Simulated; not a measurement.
Born–Oppenheimer molecular dynamics of BFH₄ (6 atoms, charge 0, multiplicity 1). It starts at the highest image of a converged band, a first-order saddle point between two minima.

Method: RKS B3LYP/def2-SVP.

```json
{
 "ensemble": "NVE (velocity Verlet)",
 "time step": "0.5 fs",
 "steps asked": "200",
 "starting velocities drawn for": "300 K",
 "seed": "5134"
}
```

Frames 1 fs apart, positions in Å, forces in eV/Å.

Velocities at 35 fs (Å/ps):

```
B -2.06 0.91 -10.24
F 1.02 9.50 11.85
H -11.90 3.08 -4.96
H 14.81 -5.84 -37.42
H -4.07 -68.91 -18.71
H 4.07 -117.18 -52.46
```

```xyz
6
Properties=species:S:1:pos:R:3:forces:R:3 time_fs=35 energy_less_start_eV=-1.359 T=2929
B 0.013 -0.047 0.197 0.97 -0.37 4.05
F 0.007 0.209 1.614 -0.10 -0.33 -3.54
H 1.160 -0.129 -0.254 -0.86 0.35 -0.14
H -1.053 -0.378 -0.240 0.00 0.34 -0.37
H -0.031 -3.112 -0.433 -0.14 0.49 -0.43
H 0.125 -3.666 0.036 0.14 -0.49 0.43
6
Properties=species:S:1:pos:R:3:forces:R:3 time_fs=36 energy_less_start_eV=-1.305 T=2823
B 0.011 -0.046 0.189 0.83 -0.25 4.37
F 0.009 0.218 1.625 -0.19 -0.45 -3.97
H 1.144 -0.124 -0.259 -0.56 0.34 -0.18
H -1.038 -0.383 -0.279 -0.09 0.35 -0.21
H -0.036 -3.179 -0.453 0.04 -0.15 0.09
H 0.129 -3.784 -0.015 -0.04 0.15 -0.10
6
Properties=species:S:1:pos:R:3:forces:R:3 time_fs=37 energy_less_start_eV=-1.243 T=2703
B 0.010 -0.045 0.184 0.51 -0.13 4.53
F 0.009 0.228 1.634 -0.26 -0.56 -4.27
H 1.123 -0.116 -0.267 -0.14 0.32 -0.25
H -1.024 -0.383 -0.320 -0.10 0.37 -0.01
H -0.040 -3.248 -0.473 0.20 -0.78 0.47
H 0.134 -3.902 -0.067 -0.20 0.78 -0.47
6
Properties=species:S:1:pos:R:3:forces:R:3 time_fs=38 energy_less_start_eV=-1.193 T=2609
B 0.010 -0.045 0.184 0.09 -0.01 4.54
F 0.010 0.237 1.641 -0.32 -0.66 -4.46
H 1.101 -0.105 -0.277 0.31 0.28 -0.30
H -1.012 -0.381 -0.361 -0.07 0.38 0.23
H -0.042 -3.323 -0.488 0.27 -1.05 0.55
H 0.136 -4.012 -0.123 -0.27 1.06 -0.55
6
Properties=species:S:1:pos:R:3:forces:R:3 time_fs=39 energy_less_start_eV=-1.178 T=2580
B 0.009 -0.044 0.187 -0.26 0.12 4.39
F 0.011 0.245 1.645 -0.36 -0.76 -4.55
H 1.082 -0.092 -0.289 0.65 0.25 -0.31
H -0.999 -0.374 -0.400 -0.02 0.39 0.48
H -0.042 -3.409 -0.498 0.21 -0.85 0.37
H 0.136 -4.112 -0.184 -0.21 0.86 -0.37
6
Properties=species:S:1:pos:R:3:forces:R:3 time_fs=40 energy_less_start_eV=-1.189 T=2599
B 0.009 -0.044 0.195 -0.40 0.25 4.08
F 0.011 0.253 1.647 -0.39 -0.84 -4.56
H 1.068 -0.075 -0.305 0.78 0.22 -0.23
H -0.987 -0.364 -0.434 0.01 0.37 0.71
H -0.040 -3.503 -0.504 0.05 -0.20 0.07
H 0.134 -4.205 -0.249 -0.05 0.20 -0.07
6
Properties=species:S:1:pos:R:3:forces:R:3 time_fs=41 energy_less_start_eV=-1.204 T=2630
B 0.008 -0.043 0.206 -0.26 0.39 3.59
F 0.011 0.261 1.647 -0.42 -0.91 -4.47
H 1.062 -0.057 -0.323 0.67 0.18 -0.04
H -0.975 -0.350 -0.462 0.01 0.33 0.92
H -0.037 -3.598 -0.510 -0.15 0.60 -0.18
H 0.131 -4.295 -0.314 0.15 -0.60 0.17
6
Properties=species:S:1:pos:R:3:forces:R:3 time_fs=42 energy_less_start_eV=-1.237 T=2693
B 0.006 -0.042 0.220 0.08 0.55 2.96
F 0.011 0.268 1.645 -0.43 -0.96 -4.27
H 1.063 -0.037 -0.341 0.38 0.14 0.24
H -0.963 -0.334 -0.481 -0.03 0.27 1.07
H -0.036 -3.688 -0.517 -0.22 0.91 -0.19
H 0.130 -4.391 -0.378 0.22 -0.91 0.18
6
Properties=species:S:1:pos:R:3:forces:R:3 time_fs=43 energy_less_start_eV=-1.294 T=2802
B 0.005 -0.041 0.237 0.52 0.72 2.26
F 0.011 0.275 1.640 -0.44 -0.98 -3.94
H 1.067 -0.016 -0.357 0.04 0.07 0.53
H -0.951 -0.314 -0.489 -0.12 0.18 1.15
H -0.037 -3.769 -0.526 -0.09 0.39 -0.05
H 0.131 -4.495 -0.441 0.09 -0.39 0.05
6
Properties=species:S:1:pos:R:3:forces:R:3 time_fs=44 energy_less_start_eV=-1.345 T=2900
B 0.005 -0.038 0.256 0.92 0.88 1.50
F 0.011 0.281 1.634 -0.44 -0.95 -3.45
H 1.071 0.006 -0.367 -0.24 -0.01 0.79
H -0.941 -0.293 -0.487 -0.23 0.08 1.17
H -0.039 -3.848 -0.536 0.10 -0.47 0.02
H 0.132 -4.603 -0.503 -0.10 0.47 -0.02
6
Properties=species:S:1:pos:R:3:forces:R:3 time_fs=45 energy_less_start_eV=-1.384 T=2977
B 0.005 -0.035 0.276 1.21 0.99 0.71
F 0.010 0.287 1.625 -0.43 -0.87 -2.77
H 1.073 0.028 -0.371 -0.41 -0.09 0.95
H -0.932 -0.271 -0.473 -0.37 -0.03 1.11
H -0.039 -3.930 -0.545 0.23 -1.07 -0.03
H 0.133 -4.706 -0.565 -0.23 1.07 0.03
6
Properties=species:S:1:pos:R:3:forces:R:3 time_fs=46 energy_less_start_eV=-1.436 T=3076
B 0.006 -0.031 0.297 1.38 1.03 -0.14
F 0.009 0.293 1.616 -0.40 -0.72 -1.85
H 1.071 0.049 -0.365 -0.45 -0.17 1.01
H -0.927 -0.250 -0.449 -0.52 -0.14 0.98
H -0.038 -4.023 -0.555 0.25 -1.15 -0.11
H 0.131 -4.799 -0.626 -0.25 1.15 0.11
```

Of the whole run (100 fs, mean temperature of the second half 2918 K): The conserved energy stayed within 0.31 meV per atom of its start (net change -0.022 meV per atom), so the integration is sound. The kinetic energy rose, since the run started high on the potential surface and went downhill. It ends in pieces (BFH2 + H2), so much of that is their flight and rotation, not heat. A run of 0.1 ps of so small a system gives no equilibrium averages. The orbitals stay closed-shell, which can raise the energy where a bond breaks towards radicals; this wasn't checked here.

Run time: 100 s on 1 thread of Intel(R) Xeon(R) 6975P-C (Granite Rapids) (shared host), peak memory 0.093 GiB.
